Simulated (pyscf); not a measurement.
H₃C–Hf(Cl)(Cl)–Cl + H atom (H•) → [H₂C–Hf(Cl)(Cl)–Cl]• + hydrogen (H₂), a hydrogen abstraction (doublet surface; C–H broken, H–H formed). Structures and frequencies: ωB97X-D3(BJ)/def2-SVP in PySCF. Energies in kcal/mol from the separated reactants.

Small-basis levels: PySCF, no dispersion term, spherical d functions. AM1 to PM7: differences of heats of formation from MOPAC. GFN2-xTB: tblite, with the added spin-polarisation term for open shells (H• included), so its entries differ from those of plain GFN2-xTB. Open shells are spin-unrestricted. 

```json
[
 {"level": "HF/6-31G*+LANL2DZ", "barrier": "21.5", "reaction energy": "-3.5"},
 {"level": "MP2/6-31G*+LANL2DZ", "barrier": "19.4", "reaction energy": "+2.8"},
 {"level": "SVWN5/6-31G*+LANL2DZ", "barrier": "-1.6", "reaction energy": "+1.2"},
 {"level": "BP86/6-31G*+LANL2DZ", "barrier": "1.2", "reaction energy": "-7.9"},
 {"level": "PBE/6-31G*+LANL2DZ", "barrier": "4.0", "reaction energy": "-3.1"},
 {"level": "B3LYP/LANL2DZ", "barrier": "4.3", "reaction energy": "-8.1"},
 {"level": "B3LYP/6-31G*+LANL2DZ", "barrier": "4.9", "reaction energy": "-7.6"},
 {"level": "M06-2X/6-31G*+LANL2DZ", "barrier": "10.5", "reaction energy": "-2.7"},
 {"level": "B3LYP/6-311+G**+LANL2DZ", "barrier": "4.6", "reaction energy": "-7.9"},
 {"level": "PBE/def2-SVP", "barrier": "4.0", "reaction energy": "-0.4"},
 {"level": "GFN2-xTB", "barrier": "13.9", "reaction energy": "+19.8"},
 {"level": "PM7", "barrier": "-14.5", "reaction energy": "-39.9"},
 {"level": "ωB97M-D3(BJ)/def2-TZVP", "barrier": "9.3", "reaction energy": "-3.9"}
]
```

Against the last row the barrier runs from -23.8 (PM7) to +12.2 kcal/mol (HF/6-31G*+LANL2DZ). At SVWN5/6-31G*+LANL2DZ, GFN2-xTB, PM7 this geometry lies under one side, so the entry may be no barrier of that level: it is a single point on another level's saddle. ωB97M-D3(BJ)/def2-TZVP has limits of its own. This is the saddle that the search found; another between the same sides may lie lower. The angle at the transferred H is 170°. Open-shell species with a d-block atom are single-reference here; other states, and whether the spin sits on metal or ligand, were not checked. Hf carries the def2 core potential in the def2 rows and the LANL2DZ one in the LANL2DZ rows, without spin-orbit coupling.
